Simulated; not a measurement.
The input, for the program:

```yaml
crystal:
  periodic: [false, false, false]
  atoms:
    - {symbol: S, position_ang: [0.000000, -0.049935, 0.005229]}
    - {symbol: H, position_ang: [0.000000, 0.879216, -0.961973]}
    - {symbol: H, position_ang: [0.000000, 0.709347, 0.795613]}
basis:
  gaussian: {orbitals: cc-pVTZ-DK, point_charges: [{charge: -0.50, position_ang: [3.998, -0.426, 0.404]}]}
magnetization: {spin_polarized: false}
correlation: {method: mp2, electrons: all}
```

```sh
$ dft run in.yaml --threads 1 --pin off --events-out ev --progress --plain --max-ram 2393MiB
```

Log:

```
341 factors; integrals over basis functions are off by at most 8.1e-4 eV
mean field evaluation 1: about -10877.0578 eV, gradient 1.1e1 eV
mean field evaluation 2: about -10877.0604 eV, gradient 1.1e1 eV
mean field evaluation 4: about -10877.6332 eV, gradient 1.3e0 eV
mean field evaluation 8: about -10877.6449 eV, gradient 6.5e-4 eV
mean field -10877.64492520 eV, -399.7460778685 hartree, gradient 2.7e-6 eV, S^2 0.000000; 0 other end points of the search recorded, 0 dependent functions left out
reference -10877.64492520 eV, -399.7460778685 hartree; 9, 9 occupied and 53, 53 virtual orbitals, 341 factors
second order -6.19005100 eV of doubles, -0.00000000 eV of singles
Total energy: -10883.83497620 eV, -399.9735580470 hartree
Relativity: scalar
```

Ran on 1 thread of Arm Neoverse V1, shared host: 0.21 s wall, 0.14 GiB peak host memory.
